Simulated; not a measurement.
Input file:

```yaml
crystal:
  periodic: [false, false, false]
  atoms:
    - {symbol: Al, position_ang: [0.000000, 0.000000, 1.754767]}
    - {symbol: C, position_ang: [0.000000, 0.000000, -0.092933]}
    - {symbol: P, position_ang: [0.000000, 0.000000, -1.661833]}
basis:
  gaussian: {orbitals: cc-pVDZ}
total_charge: 1
magnetization: {spin_polarized: false, initial_magnetization: 1}
correlation: {method: ccsdt_q, electrons: outside_noble_gas}
```

```sh
$ dft run in.yaml --threads 1 --pin off --events-out ev --progress --plain --max-ram 2393MiB
```

(1) Roughly how long does this take on 1 thread of Arm Neoverse V2, shared host, and how much host memory?

```
922 factors; integrals over basis functions are off by at most 1.9e-7 eV
mean field evaluation 1: about -16870.6261 eV, gradient 4.3e1 eV
mean field evaluation 2: about -16870.6340 eV, gradient 4.3e1 eV
mean field evaluation 4: about -16876.1589 eV, gradient 5.8e0 eV
mean field evaluation 8: about -16876.4015 eV, gradient 1.2e-1 eV
mean field evaluation 16: about -16876.3470 eV, gradient 1.9e0 eV
mean field evaluation 32: about -16876.3953 eV, gradient 5.5e-1 eV
mean field evaluation 64: about -16867.8120 eV, gradient 1.0e-2 eV
mean field evaluation 96: about -16874.3308 eV, gradient 5.1e-1 eV
mean field evaluation 128: about -16869.4608 eV, gradient 5.4e-3 eV
mean field evaluation 160: about -16871.4907 eV, gradient 9.7e0 eV
...
mean field -16876.40155275 eV, -620.1963178277 hartree, gradient 9.4e-7 eV, S^2 0.750000; 3 other end points of the search recorded, 0 dependent functions left out
...
determinant -16876.40155275 eV, -620.1963178277 hartree, with singles and doubles -16883.92320935 eV, -620.4727336093 hartree
determinant -16874.33549028 eV, -620.1203914324 hartree, with singles and doubles -16881.72648130 eV, -620.3920053427 hartree
unrestricted determinant -16876.62769383 eV, -620.2046283593 hartree, S^2 1.3235
11 core orbitals not correlated: weight in the atoms' cores, before any rotation towards them, 1.000 or more for the frozen orbitals, at most 0.000 for the correlated occupied ones
reference -16876.40155275 eV, -620.1963178277 hartree; 6, 5 occupied and 33, 34 virtual orbitals, 922 factors
second order -7.11701071 eV of doubles, -0.01606178 eV of singles
...
cycle  14  -8.00627543 eV  change    1.6e-4 eV  update   6.4e-5
cycle  15  -8.00624999 eV  change    2.5e-5 eV  update   3.6e-5
cycle  16  -8.00631096 eV  change   -6.1e-5 eV  update   2.1e-5
cycle  17  -8.00633569 eV  change   -2.5e-5 eV  update   1.2e-5
cycle  18  -8.00635087 eV  change   -1.5e-5 eV  update   7.1e-6
cycle  19  -8.00636016 eV  change   -9.3e-6 eV  update   4.3e-6
cycle  20  -8.00635862 eV  change    1.5e-6 eV  update   2.3e-6
cycle  21  -8.00635886 eV  change   -2.4e-7 eV  update   1.4e-6
cycle  22  -8.00636096 eV  change   -2.1e-6 eV  update   5.5e-7
cycle  23  -8.00636118 eV  change   -2.2e-7 eV  update   3.7e-7
perturbative correction -0.05703469 eV, -0.0020959863 hartree
Total energy: -16884.46494862 eV, -620.4926421603 hartree
```

## Answers

(1) 37 s wall and 0.46 GiB.
